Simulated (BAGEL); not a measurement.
# C2H3Cl3 (1,1,2-trichloroethane) at PBE0/def2-SVP (density fitting with cc-pvqz-jkfit)

What is the energy change on altering one bond length of C2H3Cl3 (1,1,2-trichloroethane) at PBE0/def2-SVP (density fitting with cc-pvqz-jkfit)? 

Program for the calculation: BAGEL 1.2.2.

6 further runs of the same task are left out: 6 that didn't finish.

### Step 1. Starting point

The species is C2H3Cl3 (8 atoms), meant as a singlet with charge 0. SMILES: `ClCC(Cl)Cl`. Geometry: relaxed at PBE0-D4/def2-TZVP. This is one conformer, not always the lowest.

Bond lengths: Cl1–C2 1.772 Å, C2–C3 1.510 Å, C3–Cl4 1.765 Å, C3–Cl5 1.776 Å, C2–H6 1.089 Å, C2–H7 1.089 Å, C3–H8 1.087 Å. Some angles: Cl1–C2–C3 111.2°, C2–C3–Cl4 111.9°, C2–C3–Cl5 107.9°, Cl4–C3–Cl5 110.9°, Cl1–C2–H6 107.7°, Cl1–C2–H7 108.5°, C3–C2–H6 109.1°, C3–C2–H7 110.4°, C2–C3–H8 111.7°, Cl4–C3–H8 107.2°.

### Step 2. The energy at PBE0/def2-SVP (density fitting with cc-pvqz-jkfit)

input.json

```json
{ "bagel" : [

{
  "title" : "molecule",
  "basis" : "svp",
  "df_basis" : "cc-pvqz-jkfit",
  "angstrom" : "true",
  "geometry" : [
    { "atom" : "Cl", "xyz" : [      -1.675740,      -1.047510,       0.874310 ] },
    { "atom" : "C", "xyz" : [      -0.760160,       0.199870,       0.011480 ] },
    { "atom" : "C", "xyz" : [       0.694480,      -0.183730,      -0.121540 ] },
    { "atom" : "Cl", "xyz" : [       1.509660,      -0.229700,       1.442780 ] },
    { "atom" : "Cl", "xyz" : [       1.472470,       0.987920,      -1.205610 ] },
    { "atom" : "H", "xyz" : [      -1.194200,       0.300290,      -0.982150 ] },
    { "atom" : "H", "xyz" : [      -0.857800,       1.138580,       0.554200 ] },
    { "atom" : "H", "xyz" : [       0.811260,      -1.165710,      -0.573470 ] }
  ]
},

{ "title" : "ks", "xc_func" : "pbe0" },

{ "title" : "print", "file" : "orbitals.molden", "orbitals" : "true" }

]}
```

Launch:

```console
$ BAGEL_NUM_THREADS=1 BAGEL input.json > input.out
```

The log of the run:

```text
* using 1 threads per process

  ===============================================================
  ===============================================================

  *** Geometry ***

  { "atom" : "Cl", "xyz" : [     -3.166690,     -1.979507,      1.652206 ] },
  { "atom" : "C", "xyz" : [     -1.436494,      0.377700,      0.021694 ] },
  { "atom" : "C", "xyz" : [      1.312377,     -0.347199,     -0.229677 ] },
  { "atom" : "Cl", "xyz" : [      2.852844,     -0.434070,      2.726459 ] },
  { "atom" : "Cl", "xyz" : [      2.782565,      1.866898,     -2.278273 ] },
  { "atom" : "H", "xyz" : [     -2.256711,      0.567466,     -1.855995 ] },
  { "atom" : "H", "xyz" : [     -1.621007,      2.151604,      1.047286 ] },
  { "atom" : "H", "xyz" : [      1.533059,     -2.202873,     -1.083701 ] },

  Number of auxiliary basis functions:      809

  Since a DF basis is specified, we compute 2- and 3-index integrals:
    o Being stored without compression. Storage requirement is 0.061 GB

  Number of basis functions:       97
  Number of electrons      :       66

    * METHOD: MOLECULE                             0.76

  *** Kohn-Sham DFT ***

    * Removing 16933 points whose weight is below 1.00e-10
    * Grid points: 102315

  === Nuclear Repulsion ===
   342.3267611201

       - DIIS with orbital gradients will be used.

  === KS iteration (pbe0 / svp) ===
      0      -1428.86895274          0.09882953           0.72
      1      -1401.70508659          0.15110591           0.61
      2      -1384.29154869          0.12752963           0.69
      3      -1402.31558046          0.15032569           0.67
      4      -1448.46835544          0.08045270           0.67
      5      -1456.20290380          0.04133448           0.70
      6      -1457.23312338          0.01743319           0.69
      7      -1457.50799660          0.00732182           0.70
      8      -1457.54929944          0.00492305           0.69
      9      -1457.57438497          0.00096544           0.71
     10      -1457.57501826          0.00037365           0.68
     11      -1457.57514408          0.00008840           0.66
     12      -1457.57514779          0.00003776           0.70
     13      -1457.57514928          0.00000418           0.67
     14      -1457.57514930          0.00000115           0.65
     15      -1457.57514930          0.00000035           0.67
     16      -1457.57514930          0.00000014           0.63
     17      -1457.57514930          0.00000006           0.65
     18      -1457.57514930          0.00000001           0.67
     19      -1457.57514930          0.00000001           0.64
    * SCF iteration converged.

    * Permanent dipole moment:
           (    0.216605,    -0.086063,     0.442097) a.u.

    * METHOD: KS                                  13.99

    * METHOD: PRINT                                0.02

  ===============================================================
```

Wall time 15 s (1 thread of Arm Neoverse V2, shared host); peak memory 0.53 GiB.

### Step 3. The distorted shape, same level

calc.json

```json
{ "bagel": [

{
  "title": "molecule",
  "basis": "svp",
  "df_basis": "cc-pvqz-jkfit",
  "angstrom": true,
  "geometry": [
    { "atom": "Cl", "xyz": [   -1.815876,    0.130865,    1.416626 ] },
    { "atom": "C", "xyz": [   -0.900296,    1.378245,    0.553796 ] },
    { "atom": "C", "xyz": [    0.554344,    0.994645,    0.420776 ] },
    { "atom": "Cl", "xyz": [    1.369524,    0.948675,    1.985096 ] },
    { "atom": "Cl", "xyz": [    1.332334,    2.166295,   -0.663294 ] },
    { "atom": "H", "xyz": [   -1.334336,    1.478665,   -0.439834 ] },
    { "atom": "H", "xyz": [   -0.997936,    2.316955,    1.096516 ] },
    { "atom": "H", "xyz": [    0.811260,   -1.165710,   -0.573470 ] }
  ]
},
{
  "title": "ks",
  "xc_func": "pbe0"
},
{
  "title": "print",
  "file": "orbitals.molden",
  "orbitals": true
}

]}
```

Launch:

```console
$ BAGEL_NUM_THREADS=1 BAGEL calc.json > calc.out
```

The log of the run:

```text
* using 1 threads per process

  ===============================================================
  ===============================================================

  *** Geometry ***

  { "atom" : "Cl", "xyz" : [     -3.431508,      0.247299,      2.677035 ] },
  { "atom" : "C", "xyz" : [     -1.701313,      2.604506,      1.046523 ] },
  { "atom" : "C", "xyz" : [      1.047558,      1.879607,      0.795151 ] },
  { "atom" : "Cl", "xyz" : [      2.588025,      1.792736,      3.751288 ] },
  { "atom" : "Cl", "xyz" : [      2.517746,      4.093704,     -1.253444 ] },
  { "atom" : "H", "xyz" : [     -2.521530,      2.794272,     -0.831166 ] },
  { "atom" : "H", "xyz" : [     -1.885826,      4.378410,      2.072115 ] },
  { "atom" : "H", "xyz" : [      1.533059,     -2.202873,     -1.083701 ] },

  Number of auxiliary basis functions:      809

  Since a DF basis is specified, we compute 2- and 3-index integrals:
    o Being stored without compression. Storage requirement is 0.061 GB

  Number of basis functions:       97
  Number of electrons      :       66

    * METHOD: MOLECULE                             0.79

  *** Kohn-Sham DFT ***

    * Removing 16008 points whose weight is below 1.00e-10
    * Grid points: 103240

  === Nuclear Repulsion ===
   337.1841737526

       - DIIS with orbital gradients will be used.

  === KS iteration (pbe0 / svp) ===
      0      -1429.97188692          0.09140265           0.75
      1      -1410.72272928          0.14647598           0.66
      2      -1389.64618759          0.14332882           0.68
      3      -1400.85794859          0.13979499           0.70
      4      -1443.89148999          0.08751068           0.69
      5      -1455.84696177          0.04110753           0.68
      6      -1454.61705241          0.04076340           0.68
      7      -1457.18292521          0.01587857           0.69
      8      -1457.28552841          0.00808909           0.66
      9      -1457.34579325          0.00672698           0.65
     10      -1457.40086007          0.00139395           0.68
     11      -1457.40199561          0.00038641           0.64
     12      -1457.40214322          0.00021997           0.65
     13      -1457.40220390          0.00002913           0.66
     14      -1457.40220489          0.00000923           0.65
     15      -1457.40220488          0.00001188           0.68
     16      -1457.40220498          0.00000108           0.65
     17      -1457.40220498          0.00000064           0.66
     18      -1457.40220498          0.00000012           0.68
     19      -1457.40220498          0.00000009           0.63
     20      -1457.40220498          0.00000006           0.66
     21      -1457.40220498          0.00000001           0.68
    * SCF iteration converged.

    * Permanent dipole moment:
           (    0.187928,    -0.633430,     0.165222) a.u.

    * METHOD: KS                                  15.26

    * METHOD: PRINT                                0.02

  ===============================================================
```

It took 17 s on 1 thread of Arm Neoverse V2, shared host; peak memory 0.54 GiB.

### Step 4. Summary of results

At PBE0/def2-SVP (density fitting with cc-pvqz-jkfit):

```
                                                         quantity           value
                                        first shape: total energy  -1457.57515 Eh
                                       first shape: dipole moment          1.27 D
                                         first shape: HOMO energy        -8.57 eV
                                         first shape: LUMO energy         0.37 eV
                                       first shape: HOMO–LUMO gap         8.93 eV
                                    distorted shape: total energy  -1457.40220 Eh
                                   distorted shape: dipole moment          1.73 D
                                     distorted shape: HOMO energy        -7.26 eV
                                     distorted shape: LUMO energy        -3.72 eV
                                   distorted shape: HOMO–LUMO gap         3.54 eV
energy change with the C3–H8 bond stretched from 1.087 to 2.392 Å        4.706 eV
```

**Reading.** One bond (distorted shape) is far stretched, which a spin-restricted single reference describes badly; a broken-symmetry solution may lie lower. With the C3–H8 bond stretched from 1.087 to 2.392 Å the energy rises by 4.71 eV (109 kcal/mol). The first shape isn't relaxed at this level, so the change isn't measured from a minimum. A restricted reference can't describe the breaking bond well at this length.
